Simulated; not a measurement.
This script for a short molecular-dynamics run of CH₆OSi, SMILES OC[SiH3] with the Python package of the program (0.2.0) holds a mistake.

`ch6osi.xyz`
```text
9

O    -1.25550   -0.15270   -1.16740
C    -0.14580    0.41880   -0.52990
Si    0.47370   -0.50670    0.94830
H    -1.43710    0.49270   -1.92870
H    -0.37840    1.43960   -0.24440
H     0.65180    0.49180   -1.28240
H    -0.48070   -0.55780    2.05320
H     1.74590    0.20440    1.49090
H    -1.25550   -0.15270   -1.16740
```

`md.py`
```python
'''Molecular dynamics of one CH6OSi molecule.'''

import dft as az
import numpy as np


def main() -> None:
    system = az.Crystal.molecule_from_extxyz('ch6osi.xyz')

    calculation = (
        system.calculation()
        .basis(gaussian='6-31G')
        .functional('blyp', dispersion='d3bj')
        .md('nve', timestep=1.0, steps=20, temperature=200, initial_velocities='maxwell_boltzmann', seed=52)
    )
    frames = []
    out = calculation.session().plan().execute(on_event=lambda e: frames.append(e['data']) if e['event'] == 'md_step' else None)
    print('t (fs)   E_pot (eV)      E_kin (eV)   T (K)   d(0-1) (A)')
    for f in frames[::1]:
        xyz = np.array(f['positions_ang'])
        print(f'{f["time_fs"]:6.2f} {f["lagrangian_ev"]:14.5f} {f["e_kin_ev"]:10.5f} {f["temperature_k"]:8.1f} {np.linalg.norm(xyz[0] - xyz[1]):9.4f}')
    kept = np.array([f['conserved_ev'] for f in frames])
    print(f'conserved energy moves by at most {1000 * np.ptp(kept):.3f} meV')
    symbols = [site.symbol for site in system.cartesian_sites]
    with open('last_frame.xyz', 'w') as handle:
        handle.write(f'{len(symbols)}\nt = {frames[-1]["time_fs"]} fs\n')
        handle.writelines('{:2s} {:10.5f} {:10.5f} {:10.5f}\n'.format(s, *xyz) for s, xyz in zip(symbols, frames[-1]['positions_ang']))


if __name__ == '__main__':
    main()
```

```console
$ python md.py
Traceback (most recent call last):
  File "md.py", line 31, in <module>
    main()
    ~~~~^^
  File "md.py", line 17, in main
    out = calculation.session().plan().execute(on_event=lambda e: frames.append(e['data']) if e['event'] == 'md_step' else None)
          ~~~~~~~~~~~~~~~~~~~^^
  ...
dft.GaussianBasisError: two nuclei lie on one point
```
(Library frames cut from the traceback.)

What is wrong, and how is it mended?

The change:

```diff
--- ch6osi.xyz
+++ ch6osi.xyz
@@ -11 +11 @@
-H    -1.25550   -0.15270   -1.16740
+H     0.91450   -1.87650    0.64320
```

After the fix:

Output of `python md.py`:
```text
t (fs)   E_pot (eV)      E_kin (eV)   T (K)   d(0-1) (A)
  0.00   -11054.93533    0.18096    200.0    1.4016
  1.00   -11054.98107    0.22599    249.8    1.4079
  2.00   -11055.03132    0.27593    305.0    1.4166
  3.00   -11055.07956    0.32361    357.7    1.4269
  4.00   -11055.11570    0.35892    396.7    1.4384
  5.00   -11055.12605    0.36904    407.9    1.4507
  6.00   -11055.10708    0.35126    388.2    1.4639
  7.00   -11055.07662    0.32263    356.6    1.4777
  8.00   -11055.06202    0.30880    341.3    1.4921
  9.00   -11055.07481    0.32051    354.2    1.5068
 10.00   -11055.09857    0.34213    378.1    1.5213
 11.00   -11055.10174    0.34420    380.4    1.5352
 12.00   -11055.07001    0.31419    347.2    1.5477
 13.00   -11055.03062    0.27774    307.0    1.5582
 14.00   -11055.02569    0.27265    301.3    1.5662
 15.00   -11055.05333    0.29746    328.8    1.5717
 16.00   -11055.07307    0.31596    349.2    1.5752
 17.00   -11055.06464    0.30870    341.2    1.5770
 18.00   -11055.04336    0.28891    319.3    1.5774
 19.00   -11055.03089    0.27665    305.7    1.5766
 20.00   -11055.02999    0.27464    303.5    1.5745
conserved energy moves by at most 4.656 meV
```

`last_frame.xyz`, as written:
```text
9
t = 20.0 fs
O    -1.31007   -0.20489   -1.15490
C    -0.08076    0.59933   -0.58822
Si    0.48901   -0.55228    0.98086
H    -1.42407    0.11545   -2.10212
H    -0.50118    1.58765   -0.28744
H     0.76734    0.75921   -1.35597
H    -0.64907   -0.43467    2.02078
H     1.77419    0.13640    1.48296
H     0.71344   -2.02271    0.56297
```

Reading the output:
- Total energies depend on the basis set; only differences at equal settings carry meaning.
- The trajectory is only some femtoseconds long, so its temperature is not equilibrated; where the script doesn't relax first, it starts from a rough generated geometry.
- The temperature counts the internal degrees of freedom alone.
- With hydrogen a step over 0.5 fs is long.
- Wall time of the script: 34 s on 1 thread of Arm Neoverse V1, with other jobs on the host, peak memory 0.17 GiB.
